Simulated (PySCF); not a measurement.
# A rate constant, worked out

An elementary step of C2H4OS, closed shell (C₂H₄OS ([CH3][C]([O])[SH]) → C₂H₄OS (C=C(O)S); H–C broken or loosened, H–O formed or tightened). The start structure is the reactant molecule, and the electronic barrier above it is 3.027 eV by CCSD(T) at an estimated basis limit (MP2 extrapolated from triple and quadruple zeta, plus CCSD(T) − MP2 in triple zeta). Computed with PySCF 2.14 with density fitting (its default auxiliary sets; JK sets also for MP2 and CCSD(T)) (basis: def2-TZVPP and def2-QZVPP); correlated methods freeze the cores. Extrapolation: Hartree–Fock as exp(−7.88 √X), correlation as X^−2.97. Harmonic wavenumbers (analytic Hessian with the translational sum rule) at PBE0-D4/def2-TZVP (PySCF 2.14 with density fitting (its default auxiliary sets; JK sets also for MP2 and CCSD(T))), in cm⁻¹:

Start: 121, 323, 336, 436, 537, 641, 854, 1005, 1026, 1159, 1375, 1458, 1465, 1820, 2715, 3063, 3139, 3172.

Saddle: 2062i, 327, 371, 448, 509, 599, 783, 853, 941, 1059, 1153, 1280, 1458, 1503, 1944, 2722, 3117, 3211.

Task: Work out the transition-state-theory rate constant at 700 K from these numbers alone (harmonic vibrations; rotation, path degeneracy and anharmonicity left out), and the Wigner tunnelling factor. Use 1 cm⁻¹ = 1.2398 × 10⁻⁴ eV and k_B = 8.617 × 10⁻⁵ eV/K.

Result: Zero-point energies, half the sums: start 24645/2 cm⁻¹ = 1.5278 eV; saddle, real modes only, 22278/2 cm⁻¹ = 1.3811 eV.
Barrier with zero-point energy: 3.027 + 1.3811 − 1.5278 = 2.8803 eV.
k_BT = 0.06032 eV, so the barrier is 47.75 k_BT.
Vibrational partition functions from the zero-point level, ln q = −Σ ln(1 − exp(−hν/k_BT)): start 4.918, saddle 3.615.
k = (k_BT/h) exp(ln q‡ − ln q) exp(−E0/k_BT), with log₁₀(k_BT/h in s⁻¹) = 13.16: log₁₀ k = 13.16 + (-1.303 − 47.75)/2.3026 = -8.14, so k ≈ 7 × 10^(-9) s⁻¹.
Wigner factor: 1 + (hν‡/k_BT)²/24 = 1 + (4.24)²/24 = 1.75, too large for this simple formula to be trusted. A change of 1 kcal/mol (0.043 eV) in the barrier would change k by a factor of 2.1 at this temperature.

The T1 diagnostic stays at or below 0.019.

Labels in which every atom is bracketed show which atoms are joined, not bond orders.

For scale, one of the runs: CCSD(T)/def2-TZVPP, 191 basis functions, launched by `OMP_NUM_THREADS=4 python run.py`. Hardware: 4 CPU threads of an Intel Xeon, shared host. Wall time 8.8 min; peak host memory 2.2 GiB.
